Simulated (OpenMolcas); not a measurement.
# One shape, several levels: doublet [C3H6S2]+

Wanted: a comparison of 3 runs (ROMP2/pcseg-0, ROMP2/pcseg-1, ROMP2/aug-pcseg-1) of doublet [C3H6S2]+. 

The results are computed with OpenMolcas 26.06.

### Step 1. The structure to begin with

The species is [C3H6S2]+ (11 atoms), meant as a doublet with charge +1. As SMILES of the parent species, `C1CSCS1`. The shape is that of a GFN2-xTB optimisation. This is one conformer, not always the lowest. That shape belongs to the parent species and isn't relaxed for this state.

Bond lengths: C1–C2 1.513 Å, C2–S3 1.835 Å, S3–C4 1.831 Å, C1–S5 1.820 Å, C4–S5 1.805 Å, C1–H6 1.088 Å, C1–H7 1.091 Å, C2–H8 1.089 Å, C2–H9 1.090 Å, C4–H10 1.087 Å, C4–H11 1.090 Å. Some angles: C1–C2–S3 108.9°, C2–C1–S5 107.1°, C2–S3–C4 96.3°, S3–C4–S5 109.3°, C1–S5–C4 91.6°, C1–C2–H8 111.9°, C1–C2–H9 111.2°, S3–C2–H8 107.5°, S3–C2–H9 107.3°, C2–C1–H6 111.8°.

### Step 2. The energy at ROMP2/pcseg-0 (run 1)

File job.input:

```
&GATEWAY
BasLib=$CurrDir
Coord
11
angstrom
C       -0.870250       0.667580       0.328120
C       -0.063100      -0.244140       1.225450
S        0.972850      -1.341190       0.182030
C        0.828450      -0.354040      -1.353720
S        0.264430       1.310370      -0.941060
H       -1.276460       1.515920       0.874920
H       -1.675470       0.129310      -0.174260
H       -0.700250      -0.879870       1.838440
H        0.610930       0.327760       1.863760
H        1.802970      -0.296590      -1.830950
H        0.105910      -0.835110      -2.012720
Basis=pcseg-0
Group=NoSym
&SEWARD
&SCF
UHF
Charge=1
Spin=2
PrOrbitals=0
&RASSCF
FileOrb=$Project.UnaOrb
Spin=2
Nactel=1 0 0
Inactive=27
Ras2=1
OutOrbitals=Canonical
OrbListing=Nothing
&CASPT2
IPEA=0.0
Frozen=13
```

The basis set pcseg-0 is read from a file made from the Basis Set Exchange's data (not shown).

Command:

```sh
$ export MOLCAS_MEM=1860
$ pymolcas job.input > job.log
```

The log of the run:

```text
--- Start Module: gateway ---
[...]
--- Stop Module: gateway /rc=_RC_ALL_IS_WELL_ ---
[...]
      Basis functions           65
[...]
       Convergence after  20 Iterations
[...]
::    Total SCF energy                               -910.4589134622
[...]
      Total spin, S                                     0.5046751049
[...]
--- Start Module: rasscf ---
[...]
      Number of active orbitals                  1
[...]
      Spin quantum number                      0.5
[...]
      Active orbitals                            1
[...]
      Number of CSFs                             1
[...]
      Number of root(s) required                 1
[...]
      Convergence after  7 iterations
[...]
      printout of CI-coefficients larger than  0.05 for root  1
      energy=    -910.456703
      conf/sym  1     Coeff  Weight
             1  u   1.00000 1.00000
      Natural orbitals and occupation numbers for root  1
      sym 1:   1.000000
      ************************************************************************************************************************
      *                                                    Final results                                                     *
[...]
::    RASSCF root number  1 Total energy:   -910.45670312
[...]
      Total electronic charge=   55.000000
      Total            charge=    1.000000
[...]
      Dipole Moment (debye):
      Origin of the operator (angstrom)=    0.3506   -0.0018   -0.2010
                   X= -5.8865E-01               Y= -2.8488E+00               Z=  1.7206E+00           Total=  3.3798E+00
      Center of Charge (angstrom)
[...]
--- Stop Module: rasscf /rc=_RC_ALL_IS_WELL_ ---
[...]
--- Start Module: caspt2 ---
[...]
 ###    WARNING: User changed nr of frozen orbitals.                         ###
 ###############################################################################
[...]
      E2 (Variational):          -0.3794528113
      Total energy:            -910.8361559327
[...]
      Reference weight:           0.86341
[...]
::    CASPT2 Root  1     Total energy:   -910.83615593
[...]
--- Stop Module: caspt2 /rc=_RC_ALL_IS_WELL_ ---
[...]
```

Wall time 6.6 s (1 thread of Arm Neoverse V2, shared host); peak memory 0.4 GiB.

### Step 3. A single-point energy at ROMP2/pcseg-1 (run 2)

File job.input:

```
* C3H6S2 ROMP2
>>> EXPORT MOLCAS_PRINT=2

&GATEWAY
 BasLib=$CurrDir
 Coord
 11
 angstrom
 C       -0.870250       0.667580       0.328120
 C       -0.063100      -0.244140       1.225450
 S        0.972850      -1.341190       0.182030
 C        0.828450      -0.354040      -1.353720
 S        0.264430       1.310370      -0.941060
 H       -1.276460       1.515920       0.874920
 H       -1.675470       0.129310      -0.174260
 H       -0.700250      -0.879870       1.838440
 H        0.610930       0.327760       1.863760
 H        1.802970      -0.296590      -1.830950
 H        0.105910      -0.835110      -2.012720
 Basis=pcseg-1
 Group=NoSym

&SEWARD

&SCF
 UHF
 Charge=1
 Spin=2
 PrOrbitals=0

&RASSCF
 FileOrb=$Project.UnaOrb
 Spin=2
 Nactel=1 0 0
 Inactive=27
 Ras2=1
 OutOrbitals=Canonical
 OrbListing=Nothing

&CASPT2
 IPEA=0.0
 Frozen=13
```

The basis set pcseg-1 is read from a file made from the Basis Set Exchange's data (not shown).

Command:

```sh
$ export MOLCAS_MEM=1860
$ pymolcas job.input > job.log
```

The log of the run:

```text
--- Start Module: gateway ---
[...]
--- Stop Module: gateway /rc=_RC_ALL_IS_WELL_ ---
[...]
      Basis functions          108
[...]
       Convergence after  19 Iterations
[...]
::    Total SCF energy                               -911.7613412703
[...]
      Total spin, S                                     0.5068755362
[...]
--- Start Module: rasscf ---
[...]
      Number of active orbitals                  1
[...]
      Spin quantum number                      0.5
[...]
      Active orbitals                            1
[...]
      Number of CSFs                             1
[...]
      Number of root(s) required                 1
[...]
      Convergence after  7 iterations
[...]
      printout of CI-coefficients larger than  0.05 for root  1
      energy=    -911.756165
      conf/sym  1     Coeff  Weight
             1  u   1.00000 1.00000
      Natural orbitals and occupation numbers for root  1
      sym 1:   1.000000
      ************************************************************************************************************************
      *                                                    Final results                                                     *
[...]
::    RASSCF root number  1 Total energy:   -911.75616484
[...]
      Total electronic charge=   55.000000
      Total            charge=    1.000000
[...]
      Dipole Moment (debye):
      Origin of the operator (angstrom)=    0.3506   -0.0018   -0.2010
                   X= -1.5369E-01               Y= -3.0867E+00               Z=  1.6718E+00           Total=  3.5137E+00
      Center of Charge (angstrom)
[...]
--- Stop Module: rasscf /rc=_RC_ALL_IS_WELL_ ---
[...]
--- Start Module: caspt2 ---
[...]
 ###    WARNING: User changed nr of frozen orbitals.                         ###
 ###############################################################################
[...]
      E2 (Variational):          -0.6573985637
      Total energy:            -912.4135634061
[...]
      Reference weight:           0.79661
[...]
::    CASPT2 Root  1     Total energy:   -912.41356341
[...]
--- Stop Module: caspt2 /rc=_RC_ALL_IS_WELL_ ---
[...]
```

Wall time 26 s (1 thread of Arm Neoverse V2, shared host); peak memory 0.63 GiB.

### Step 4. The energy at ROMP2/aug-pcseg-1 (RICD fitting) (run 3)

File job.input:

```
>>> EXPORT MOLCAS_PRINT=2
&GATEWAY
BASLIB = $CurrDir
COORD
11
angstrom
C       -0.870250       0.667580       0.328120
C       -0.063100      -0.244140       1.225450
S        0.972850      -1.341190       0.182030
C        0.828450      -0.354040      -1.353720
S        0.264430       1.310370      -0.941060
H       -1.276460       1.515920       0.874920
H       -1.675470       0.129310      -0.174260
H       -0.700250      -0.879870       1.838440
H        0.610930       0.327760       1.863760
H        1.802970      -0.296590      -1.830950
H        0.105910      -0.835110      -2.012720
BASIS = aug-pcseg-1
GROUP = NoSym
RICD
&SEWARD
&SCF
UHF
CHARGE = 1
SPIN = 2
PRORBITALS = 0
&RASSCF
FILEORB = $Project.UnaOrb
SPIN = 2
NACTEL = 1 0 0
INACTIVE = 27
RAS2 = 1
OUTORBITALS = Canonical
ORBLISTING = Nothing
&CASPT2
IPEA = 0.0
FROZEN = 13
```

The basis set aug-pcseg-1 is read from a file made from the Basis Set Exchange's data (not shown).

Command:

```sh
$ export MOLCAS_MEM=1860
$ pymolcas job.input > job.log
```

The log of the run:

```text
--- Start Module: gateway ---
[...]
--- Stop Module: gateway /rc=_RC_ALL_IS_WELL_ ---
[...]
      Basis functions          177
[...]
       Convergence after  20 Iterations
[...]
::    Total SCF energy                               -911.7810350239
[...]
      Total spin, S                                     0.5074504440
[...]
--- Start Module: rasscf ---
[...]
      Number of active orbitals                  1
[...]
      Spin quantum number                      0.5
[...]
      Active orbitals                            1
[...]
      Number of CSFs                             1
[...]
      Number of root(s) required                 1
[...]
      Convergence after  9 iterations
[...]
      printout of CI-coefficients larger than  0.05 for root  1
      energy=    -911.775630
      conf/sym  1     Coeff  Weight
             1  u   1.00000 1.00000
      Natural orbitals and occupation numbers for root  1
      sym 1:   1.000000
      ************************************************************************************************************************
      *                                                    Final results                                                     *
[...]
::    RASSCF root number  1 Total energy:   -911.77563046
[...]
      Total electronic charge=   55.000000
      Total            charge=    1.000000
[...]
      Dipole Moment (debye):
      Origin of the operator (angstrom)=    0.3506   -0.0018   -0.2010
                   X= -2.4234E-01               Y= -2.9149E+00               Z=  1.5778E+00           Total=  3.3234E+00
      Center of Charge (angstrom)
[...]
--- Stop Module: rasscf /rc=_RC_ALL_IS_WELL_ ---
[...]
--- Start Module: caspt2 ---
[...]
 ###    WARNING: User changed nr of frozen orbitals.                         ###
 ###############################################################################
[...]
      E2 (Variational):          -0.6857207403
      Total energy:            -912.4613512041
[...]
      Reference weight:           0.78728
[...]
::    CASPT2 Root  1     Total energy:   -912.46135120
[...]
--- Stop Module: caspt2 /rc=_RC_ALL_IS_WELL_ ---
[...]
```

It took 66 s on 1 thread of Arm Neoverse V2, shared host; peak memory 0.35 GiB.

### Step 5. All runs side by side

| run | level | integral approximation | energy (Eh) | wall time |
| --- | --- | --- | --- | --- |
| 1 | ROMP2/pcseg-0 | none | -910.836156 | 6.6 s |
| 2 | ROMP2/pcseg-1 | none | -912.413563 | 26 s |
| 3 | ROMP2/aug-pcseg-1 (RICD fitting) | RICD | -912.461351 | 66 s |

### Step 6. Summary of results

| quantity | value |
| --- | --- |
| run 3: total energy | -912.46135 Eh |

**Reading.** Over the runs the total energy spans 44.224 eV. All runs together took 98 s, the longest 66 s.
